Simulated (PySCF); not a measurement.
C4H5OP.
Atom-mapped SMILES: `[CH3:1][c:2]1[cH:3][p:4][cH:5][o:6]1` (hydrogens: H7, H8, H9 on C1; H10 on C3; H11 on C5)

Method: PBE0-D3(BJ)/def2-SVP geometry optimisation, gas phase (PySCF 2.14.0); density fitting, grid level 1; the optimiser is geomeTRIC in internal coordinates, started from a GFN2-xTB structure.

Step 0: E = -15546.6163 eV
```
atom  x, y, z in Å  |  force x, y, z in eV/Å
C1     -1.7200   -0.1713    0.0824    0.695  -0.183  -0.051
C2     -0.2388   -0.0125    0.0473   -0.642   0.449   0.089
C3      0.5007    1.1202    0.1826    0.243  -0.373  -0.059
P4      2.2296    0.7773    0.0653    0.282  -0.077  -0.024
C5      1.7977   -0.8588   -0.1555    0.117   0.396   0.055
O6      0.4851   -1.1246   -0.1422    0.015  -0.124  -0.027
H7     -2.1930    0.7925    0.2405   -0.175   0.336   0.055
H8     -2.0747   -0.5960   -0.8558   -0.217  -0.157  -0.338
H9     -2.0062   -0.8480    0.8865   -0.192  -0.250   0.297
H10     0.0798    2.0954    0.3404   -0.331   0.505   0.087
H11     2.4360   -1.7119   -0.3049    0.206  -0.522  -0.082
```

Step 1: E = -15546.6484 eV
```
atom  x, y, z in Å  |  force x, y, z in eV/Å
C1     -1.7129   -0.1828    0.0802   -0.114   0.075   0.012
C2     -0.2451    0.0220    0.0506    0.116  -0.184  -0.028
C3      0.5162    1.1409    0.1877   -0.081   0.145   0.018
P4      2.2528    0.7726    0.0668    0.070   0.052   0.005
C5      1.8038   -0.8572   -0.1576   -0.080  -0.113  -0.011
O6      0.4828   -1.1008   -0.1438    0.019   0.032   0.007
H7     -2.2223    0.7782    0.2323    0.004  -0.047  -0.006
H8     -2.0725   -0.6243   -0.8635    0.023   0.013   0.019
H9     -2.0031   -0.8655    0.8955    0.022   0.017  -0.016
H10     0.0850    2.1309    0.3492    0.041  -0.055  -0.005
H11     2.4116   -1.7516   -0.3108   -0.020   0.064   0.005
```

Question: Estimate the geometry and energy of step 2. (The exact step hangs on the optimiser's Hessian estimate; all steps are aligned on step 1, rigid shifts and turns removed.)

Answer: E = -15546.6490 eV, largest force 0.115 eV/Å
```
atom  x, y, z in Å  |  force x, y, z in eV/Å
C1     -1.7130   -0.1793    0.0806   -0.014  -0.030  -0.004
C2     -0.2418    0.0132    0.0497   -0.037   0.017   0.008
C3      0.5119    1.1387    0.1875    0.025  -0.049  -0.010
P4      2.2508    0.7744    0.0670    0.019  -0.003  -0.002
C5      1.8042   -0.8580   -0.1574    0.015  -0.032  -0.003
O6      0.4857   -1.1086   -0.1439   -0.030   0.111   0.013
H7     -2.2184    0.7827    0.2316    0.013  -0.004  -0.001
H8     -2.0734   -0.6198   -0.8623   -0.003  -0.004  -0.001
H9     -2.0048   -0.8595    0.8963   -0.003  -0.004   0.000
H10     0.0785    2.1255    0.3494    0.002  -0.007   0.001
H11     2.4165   -1.7470   -0.3119    0.014   0.005  -0.001
```

The energy changes by -0.0006 eV. The first-order estimate −F·Δx gives -0.0023 eV and the mean of the old and new forces, exact on a quadratic surface, -0.0005 eV. The step makes an angle of 72° with the force vector and moves no atom by more than 0.009 Å.

The cost below is that of the whole optimisation. Hardware: one thread of an Arm Neoverse V1 (shared host). Cost: 14 s wall, 0.51 GiB resident at most.
